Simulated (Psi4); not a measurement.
# PO (SMILES O=[P]): UCCSD/DZP (density fitting, density fitting for correlation, Cartesian functions, qc module occ)

Aim: the energy change on altering one bond length of PO at UCCSD/DZP (density fitting, density fitting for correlation, Cartesian functions, qc module occ), from 2 runs. 

The results are computed with Psi4 1.11.

6 further runs of the same task are left out: 3 that didn't finish, 3 set aside as unsound or not needed.

## Step 1: The molecule

PO has 2 atoms, charge 0, and is taken as a doublet. As SMILES, `O=[P]`. The coordinates come from a GFN2-xTB relaxation.

Bond lengths: O1–P2 1.455 Å.

## Step 2: The energy at UCCSD/DZP (density fitting, density fitting for correlation, Cartesian functions, qc module occ)

File job.py:

```python
import psi4

psi4.set_memory('1600 MB')
psi4.set_num_threads(1)
psi4.set_output_file('psi4.out', False)

mol = psi4.geometry("""
0 2
O
P 1 1.45509
units angstrom
no_reorient
no_com
""")

psi4.set_options({
    'basis': 'DZP',
    'reference': 'uhf',
    'scf_type': 'df',
    'freeze_core': True,
    'cc_type': 'df',
    'qc_module': 'occ',
})

energy_value = psi4.energy("ccsd")
print(f'total energy {energy_value:.8f} hartree = {energy_value * 27.211386:.5f} eV')
```

The run is started by

```console
$ python job.py
```

psi4.out:

```text
[...]
  Running in c2v symmetry.
[...]
  Nuclear repulsion =   43.640781862565198
[...]
  Multiplicity = 2
[...]
  Nalpha       = 12
  Nbeta        = 11
[...]
    Number of basis functions: 40
[...]
   @DF-UHF iter   1:  -415.48382647116080   -6.28517e-01   1.79036e-02 DIIS/ADIIS
[...]
   @DF-UHF iter  18:  -415.57320466992127    5.68434e-14   5.42952e-09 DIIS
[...]
   @S^2 Observed:                7.659866940E-01
[...]
    Orbital Energies [Eh]
    ---------------------
    Alpha Occupied:
       1A1   -80.022032     2A1   -20.579982     3A1    -7.562839
       1B1    -5.461806     1B2    -5.452179     4A1    -5.451036
       5A1    -1.366506     6A1    -0.761362     2B1    -0.607689
       7A1    -0.553688     2B2    -0.518842     3B1    -0.326205
    Alpha Virtual:
       3B2     0.020789     8A1     0.180102     9A1     0.475986
       4B1     0.579552     4B2     0.599325    10A1     0.749481
      11A1     0.804004     5B1     0.870611     1A2     0.908822
      12A1     0.909414     5B2     0.918765     6B1     1.029326
       6B2     1.038293    13A1     1.235572    14A1     1.507719
[...]
  @DF-UHF Final Energy:  -415.57320466992127
   => Energetics <=
    Nuclear Repulsion Energy =             43.6407818625651984
    One-Electron Energy =                -661.6969717029062394
    Two-Electron Energy =                 202.4829851704197949
    Total Energy =                       -415.5732046699212674
  UHF NO Occupations:
  HONO-2 :    2 B2 1.9977491
  HONO-1 :    7 A1 1.9965100
[...]
 Multipole Moments:
 ------------------------------------------------------------------------------------
     Multipole            Electronic (a.u.)      Nuclear  (a.u.)        Total (a.u.)
 ------------------------------------------------------------------------------------
 L = 1.  Multiply by 2.5417464519 to convert [e a0] to [Debye]
 Dipole X            :          0.0000000            0.0000000            0.0000000
 Dipole Y            :          0.0000000            0.0000000            0.0000000
 Dipole Z            :          1.5718070           -0.4605270            1.1112799
 Magnitude           :                                                    1.1112799
[...]
	DF-SCS-MP2 Total Energy (a.u.)     :  -415.83734574467832
	DF-SOS-MP2 Total Energy (a.u.)     :  -415.83269783042050
	DF-SCS(N)-MP2 Total Energy (a.u.)  :  -415.70313980238990
[...]
	DF-MP2 Total Energy (a.u.)         :  -415.84664157319395
[...]
	DF-CCSD Total Energy (a.u.)        :  -415.85523927168151
[...]
```

On the terminal:

```text
total energy -415.85523927 hartree = -11315.99744 eV
```

Wall time 7.5 s (1 thread of AMD EPYC 7B13 (Zen 3), shared host); peak memory 0.2 GiB.

## Step 3: The distorted shape, same level

File input.in:

```
memory 1600 MB

molecule m {
  0 2
  O     -0.02238759    -0.05554094     0.08458225
  P      0.02755977     0.06273513     2.76634173
  units au
  no_reorient
  no_com
}

set {
  basis       DZP
  reference   uhf
  scf_type    df
  freeze_core true
  cc_type     df
  qc_module   occ
}

energy('ccsd')
```

The run is started by

```console
$ psi4 -n 1 input.in input.out
```

input.out:

```text
[...]
  Running in c1 symmetry.
[...]
  Nuclear repulsion =   44.695549499270577
[...]
  Multiplicity = 2
[...]
  Nalpha       = 12
  Nbeta        = 11
[...]
    Number of basis functions: 40
[...]
   @DF-UHF iter   1:  -415.48624832690416   -5.59931e-01   1.09868e-02 DIIS/ADIIS
[...]
   @DF-UHF iter  17:  -415.57184210015021   -6.82121e-13   3.48772e-09 DIIS
[...]
   @S^2 Observed:                7.624241825E-01
[...]
    Orbital Energies [Eh]
    ---------------------
    Alpha Occupied:
       1A    -80.014370     2A    -20.577959     3A     -7.557263
       4A     -5.455737     5A     -5.446196     6A     -5.446079
       7A     -1.384492     8A     -0.758013     9A     -0.617322
      10A     -0.557655    11A     -0.535575    12A     -0.319189
    Alpha Virtual:
      13A      0.026275    14A      0.184840    15A      0.479905
      16A      0.581308    17A      0.601593    18A      0.756678
      19A      0.800182    20A      0.879483    21A      0.912148
      22A      0.912770    23A      0.924270    24A      1.029875
      25A      1.039549    26A      1.240266    27A      1.564114
[...]
  @DF-UHF Final Energy:  -415.57184210015021
   => Energetics <=
    Nuclear Repulsion Energy =             44.6955494992705766
    One-Electron Energy =                -663.7971137857823578
    Two-Electron Energy =                 203.5297221863615960
    Total Energy =                       -415.5718421001502065
  UHF NO Occupations:
  HONO-2 :   10  A 1.9978398
  HONO-1 :   11  A 1.9966585
[...]
 Multipole Moments:
 ------------------------------------------------------------------------------------
     Multipole            Electronic (a.u.)      Nuclear  (a.u.)        Total (a.u.)
 ------------------------------------------------------------------------------------
 L = 1.  Multiply by 2.5417464519 to convert [e a0] to [Debye]
 Dipole X            :         -0.2147941            0.2342958            0.0195017
 Dipole Y            :         -0.4505191            0.4966994            0.0461803
 Dipole Z            :        -41.1247034           42.1717840            1.0470806
 Magnitude           :                                                    1.0482799
[...]
	DF-SCS-MP2 Total Energy (a.u.)     :  -415.83179076098969
	DF-SOS-MP2 Total Energy (a.u.)     :  -415.82727538343420
	DF-SCS(N)-MP2 Total Energy (a.u.)  :  -415.69942850408455
[...]
	DF-MP2 Total Energy (a.u.)         :  -415.84082151610062
[...]
	DF-CCSD Total Energy (a.u.)        :  -415.85035684339203
[...]
```

It took 8.1 s on 1 thread of AMD EPYC 7B13 (Zen 3), shared host; peak memory 0.2 GiB.

## Step 4: Outcome

At UCCSD/DZP (density fitting, density fitting for correlation, Cartesian functions, qc module occ), 6 core orbitals frozen:

```
                                                                   quantity          value
                                                  first shape: total energy  -415.85524 Eh
    first shape: HOMO energy (Hartree–Fock orbitals) (highest over α and β)       -8.88 eV
     first shape: LUMO energy (Hartree–Fock orbitals) (lowest over α and β)        0.57 eV
                   first shape: correlation energy (6 core orbitals frozen)     -282.0 mEh
                             first shape: ⟨S²⟩ of the reference determinant          0.766
                                              distorted shape: total energy  -415.85036 Eh
distorted shape: HOMO energy (Hartree–Fock orbitals) (highest over α and β)       -8.69 eV
 distorted shape: LUMO energy (Hartree–Fock orbitals) (lowest over α and β)        0.71 eV
               distorted shape: correlation energy (6 core orbitals frozen)     -278.5 mEh
                         distorted shape: ⟨S²⟩ of the reference determinant          0.762
          energy change with the O1–P2 bond shortened from 1.455 to 1.421 Å       0.133 eV
```

In words: With the O1–P2 bond shortened from 1.455 to 1.421 Å the energy rises by 0.13 eV (12.8 kJ/mol). The first shape isn't relaxed at this level, so the change isn't measured from a minimum.
